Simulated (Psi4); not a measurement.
# UBP86/aug-cc-pVDZ (sweep point 1) run of C3H5 (cyclopropyl)

What is the energy change on altering one bond length of C3H5 (cyclopropyl) at UBP86/aug-cc-pVDZ (sweep point 1)? 

The results are computed with Psi4 1.11.

**1. The molecule**

The species is C3H5 (8 atoms), meant as a doublet with charge 0. As SMILES, `[CH]1CC1`. Geometry: relaxed at PBE0-D4/def2-TZVP.

Bond lengths: C1–C2 1.459 Å, C1–C3 1.459 Å, C2–C3 1.523 Å, C1–H4 1.079 Å, C2–H5 1.087 Å, C2–H6 1.087 Å, C3–H7 1.087 Å, C3–H8 1.087 Å. Some angles: C1–C2–C3 58.5°, C2–C1–C3 62.9°, C1–C3–C2 58.5°, C1–C2–H5 119.2°, C1–C2–H6 118.9°, C3–C2–H5 119.0°, C3–C2–H6 116.7°, C2–C1–H4 132.7°, C3–C1–H4 132.7°, C1–C3–H7 118.9°.

**2. A single-point energy at UBP86/aug-cc-pVDZ (sweep point 1)**

c3h5.inp reads:

```
memory 1600 mb

molecule {
  0 2
  C     -1.74308338    -0.44843201    -0.39476379
  C      0.07067576     1.43411316     0.48074633
  C      0.83828251    -1.30617870     0.05423514
  H     -2.96781488    -0.53800503    -2.02314079
  H      0.73434757     2.86973809    -0.82958977
  H     -0.02588925     2.07397442     2.42943191
  H      1.23436910    -2.42603040     1.72909940
  H      2.03315634    -1.76727187    -1.55127618
  units bohr
  symmetry c1
}

set reference uks
set puream true
set scf_type pk
set dft_radial_points 99
set dft_spherical_points 590
set maxiter 150

E = energy("bp86/aug-cc-pVDZ")
print_variables()
```

On the command line:

```
$ psi4 -i c3h5.inp -o c3h5.out -n 1
```

c3h5.out:

```text
[...]
  Running in c1 symmetry.
[...]
  Nuclear repulsion =   69.463267952563214
[...]
  Multiplicity = 2
[...]
  Nalpha       = 12
  Nbeta        = 11
[...]
    Number of basis functions: 114
[...]
   @UKS iter   1:  -116.68112908835521    1.02479e-01   8.50251e-03 ADIIS/DIIS
[...]
   @UKS iter   9:  -117.22035926243034   -1.17448e-08   5.05684e-07 DIIS
[...]
   @S^2 Observed:                7.529276685E-01
[...]
    Orbital Energies [Eh]
    ---------------------
    Alpha Occupied:
       1A     -9.933173     2A     -9.921147     3A     -9.921037
       4A     -0.798844     5A     -0.551296     6A     -0.528622
       7A     -0.448543     8A     -0.424994     9A     -0.330695
      10A     -0.283090    11A     -0.278006    12A     -0.182731
    Alpha Virtual:
      13A     -0.008396    14A      0.004201    15A      0.007437
      16A      0.013300    17A      0.044677    18A      0.058306
      19A      0.063279    20A      0.067591    21A      0.078733
      22A      0.083649    23A      0.092702    24A      0.100590
      25A      0.105937    26A      0.111911    27A      0.135903
[...]
  @UKS Final Energy:  -117.22035926243034
   => Energetics <=
    Nuclear Repulsion Energy =             69.4632679525632142
    One-Electron Energy =                -293.4222923158746426
    Two-Electron Energy =                 124.8482989012569249
    DFT Exchange-Correlation Energy =     -18.1096338003758497
    Empirical Dispersion Energy =           0.0000000000000000
    VV10 Nonlocal Energy =                  0.0000000000000000
    Total Energy =                       -117.2203592624303354
[...]
 Multipole Moments:
 ------------------------------------------------------------------------------------
     Multipole            Electronic (a.u.)      Nuclear  (a.u.)        Total (a.u.)
 ------------------------------------------------------------------------------------
 L = 1.  Multiply by 2.5417464519 to convert [e a0] to [Debye]
 Dipole X            :         -0.8523166            1.0437109            0.1913943
 Dipole Y            :         -0.2497371            0.3248867            0.0751496
 Dipole Z            :          0.0703465           -0.2085229           -0.1381764
 Magnitude           :                                                    0.2477336
[...]
```

Wall time 27 s (1 thread of AMD EPYC 9R45 (Zen 5), shared host); peak memory 0.69 GiB.

**3. The distorted shape, same level**

calc.dat reads:

```
memory 1600 mb

molecule {
  0 2
  C     -1.69479710    -0.76838910    -1.36918784
  C      0.11896204     1.11415607    -0.49367772
  C      0.88656879    -1.62613579    -0.92018891
  H     -2.91952860    -0.85796212    -2.99756484
  H      0.78263385     2.54978100    -1.80401382
  H     -0.02588925     2.07397442     2.42943191
  H      1.28265539    -2.74598749     0.75467536
  H      2.08144262    -2.08722896    -2.52570022
  units au
  symmetry c1
}

set {
  basis                aug-cc-pVDZ
  reference            uks
  puream               true
  scf_type             pk
  dft_radial_points    99
  dft_spherical_points 590
  maxiter              150
}

e_tot = energy('bp86')
```

On the command line:

```
$ psi4 -n 1 calc.dat calc.out
```

calc.out:

```text
[...]
  Running in c1 symmetry.
[...]
  Nuclear repulsion =   67.874200291974176
[...]
  Multiplicity = 2
[...]
  Nalpha       = 12
  Nbeta        = 11
[...]
    Number of basis functions: 114
[...]
   @UKS iter   1:  -116.48546348180381    1.89305e-01   9.03213e-03 ADIIS/DIIS
[...]
   @UKS iter  11:  -117.15608474365771   -5.89379e-08   3.73111e-07 DIIS
[...]
   @S^2 Observed:                7.577266866E-01
[...]
    Orbital Energies [Eh]
    ---------------------
    Alpha Occupied:
       1A     -9.957953     2A     -9.943661     3A     -9.928376
       4A     -0.802978     5A     -0.547325     6A     -0.520996
       7A     -0.455169     8A     -0.405163     9A     -0.306305
      10A     -0.283025    11A     -0.281973    12A     -0.191076
    Alpha Virtual:
      13A     -0.052427    14A     -0.007331    15A      0.004936
      16A      0.011147    17A      0.034649    18A      0.047564
      19A      0.058528    20A      0.063289    21A      0.065238
      22A      0.078797    23A      0.081266    24A      0.095159
      25A      0.102865    26A      0.104266    27A      0.118881
[...]
  @UKS Final Energy:  -117.15608474365771
   => Energetics <=
    Nuclear Repulsion Energy =             67.8742002919741765
    One-Electron Energy =                -290.1682136621553241
    Two-Electron Energy =                 123.1152188851717995
    DFT Exchange-Correlation Energy =     -17.9772902586483738
    Empirical Dispersion Energy =           0.0000000000000000
    VV10 Nonlocal Energy =                  0.0000000000000000
    Total Energy =                       -117.1560847436577149
[...]
 Multipole Moments:
 ------------------------------------------------------------------------------------
     Multipole            Electronic (a.u.)      Nuclear  (a.u.)        Total (a.u.)
 ------------------------------------------------------------------------------------
 L = 1.  Multiply by 2.5417464519 to convert [e a0] to [Debye]
 Dipole X            :         -0.8741415            1.0226979            0.1485564
 Dipole Y            :         -0.5451845            0.4641236           -0.0810609
 Dipole Z            :         -0.5897439            0.2155209           -0.3742230
 Magnitude           :                                                    0.4107100
[...]
```

It took 31 s on 1 thread of AMD EPYC 9R45 (Zen 5), shared host; peak memory 0.69 GiB.

**4. Summary of results**

At UBP86/aug-cc-pVDZ (sweep point 1):

| quantity | value |
| --- | --- |
| first shape: total energy | -117.22036 Eh |
| first shape: dipole moment | 0.63 D |
| first shape: HOMO energy (highest over α and β) | -4.97 eV |
| first shape: LUMO energy (lowest over α and β) | -2.87 eV |
| first shape: ⟨S²⟩ | 0.753 |
| distorted shape: total energy | -117.15608 Eh |
| distorted shape: dipole moment | 1.04 D |
| distorted shape: HOMO energy (highest over α and β) | -5.20 eV |
| distorted shape: LUMO energy (lowest over α and β) | -3.37 eV |
| distorted shape: ⟨S²⟩ | 0.758 |
| energy change with the C2–H6 bond stretched from 1.087 to 1.630 Å | 1.749 eV |

With the C2–H6 bond stretched from 1.087 to 1.630 Å the energy rises by 1.75 eV (40 kcal/mol). The first shape isn't relaxed at this level, so the change isn't measured from a minimum.
